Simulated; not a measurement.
in.yaml

```yaml
crystal:
  periodic: [false, false, false]
  atoms:
    - {symbol: Si, position_ang: [0.000000, 0.362723, 1.080458]}
    - {symbol: Mg, position_ang: [0.000000, -0.497313, -1.304995]}
    - {symbol: H, position_ang: [0.000000, 1.884973, 1.361877]}
basis:
  gaussian: {orbitals: 6-31G}
magnetization: {spin_polarized: true, initial_magnetization: 1}
hamiltonian: {xc: {name: r2SCANh}}
```

```sh
$ dft run in.yaml --threads 1 --pin off --events-out ev --progress --plain --max-ram 2393MiB
```

Log:

```
304 factors; integrals over basis functions are off by at most 2.1e-4 eV
mean field evaluation 1: about -13329.2499 eV, gradient 1.4e1 eV
mean field evaluation 2: about -13314.6120 eV, gradient 3.1e1 eV
mean field evaluation 4: about -13332.6707 eV, gradient 2.1e0 eV
mean field evaluation 8: about -13332.8054 eV, gradient 4.6e-1 eV
mean field evaluation 16: about -13332.9499 eV, gradient 1.3e-3 eV
mean field evaluation 32: about -13332.7767 eV, gradient 8.0e-5 eV
mean field -13332.94986801 eV, -489.9768702512 hartree, gradient 2.9e-5 eV, S^2 1.344819; 2 other end points of the search recorded, 0 dependent functions left out
reference -13332.94988444 eV, -489.9768708553 hartree; 14, 13 occupied and 14, 15 virtual orbitals, 304 factors
Total energy: -13332.94988444 eV, -489.9768708553 hartree
```

Ran on 1 thread of Intel Xeon, shared host: 4.2 s wall, 0.13 GiB peak host memory.
